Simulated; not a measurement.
Input for the program: R-CCSD(T)/def2-SVPD on PH3 (SMILES P) with ghost functions.

Input:
```yaml
crystal:
  periodic: [false, false, false]
  atoms:
    - {symbol: P, position_ang: [-0.45874162, 0.10216206, 0.23450807]}
    - {symbol: H, position_ang: [0.05374564, -1.06701179, -0.37814105]}
    - {symbol: H, position_ang: [-1.74795091, -0.02484158, -0.33713216]}
    - {symbol: H, position_ang: [0.02511990, 0.97796109, -0.76738349]}
basis:
  gaussian:
    orbitals: def2-SVPD
    ghost_atoms:
      - {symbol: I, position_ang: [0.08468098, 0.88053868, 4.33769672]}
      - {symbol: H, position_ang: [-0.12517604, 0.58017426, 2.74866410]}
magnetization: {spin_polarized: false}
correlation: {method: ccsd_t, electrons: outside_noble_gas}
scf: {lower_state_search: off}
```

Output:

```
WARN dft: RAYON_NUM_THREADS=2 ignored (pool sized by the plan → 2); use --threads N
Functional definition: HF
these checks for a lower state are left out or cut short: stability, starts, cluster_reference, orbital_swaps, neighbouring_geometries, increment
integrals: 0.08 GiB planned
725 factors; integrals over basis functions are off by at most 1.5e-3 eV
mean field: 0.14 GiB planned
mean field evaluation 1: about -9315.7851 eV, gradient 9.2e0 eV
mean field evaluation 2: about -9315.7845 eV, gradient 9.2e0 eV
mean field evaluation 4: about -9316.2923 eV, gradient 7.2e-1 eV
mean field evaluation 8: about -9316.2969 eV, gradient 2.1e-4 eV
mean field -9316.29691248 eV, -342.3675967207 hartree, gradient 2.9e-6 eV, S^2 0.000000; 0 other end points of the search recorded, 0 dependent functions left out
5 core orbitals not correlated
reference -9316.29691248 eV, -342.3675967207 hartree; 4, 4 occupied and 82, 82 virtual orbitals, 725 factors
second order -3.87572842 eV of doubles, -0.00000000 eV of singles
coupled cluster: 0.26 GiB planned
cycle   1  -4.45900566 eV  change   -5.8e-1 eV  update   5.7e-2
cycle   2  -4.66238227 eV  change   -2.0e-1 eV  update   2.0e-2
cycle   3  -4.67186910 eV  change   -9.5e-3 eV  update   5.0e-3
cycle   4  -4.67055624 eV  change    1.3e-3 eV  update   1.6e-3
cycle   5  -4.67015786 eV  change    4.0e-4 eV  update   4.6e-4
cycle   6  -4.67011814 eV  change    4.0e-5 eV  update   1.4e-4
cycle   7  -4.67013088 eV  change   -1.3e-5 eV  update   5.1e-5
cycle   8  -4.67013854 eV  change   -7.7e-6 eV  update   1.9e-5
cycle   9  -4.67013759 eV  change    9.5e-7 eV  update   6.1e-6
perturbative correction -0.12863677 eV, -0.0047273140 hartree
Total energy: -9321.09568684 eV, -342.5439484257 hartree
Checks for a lower state left out: stability, starts, cluster_reference, orbital_swaps, neighbouring_geometries, increment
```

The run converged.

Cost: about 4 core-seconds (a rough figure).
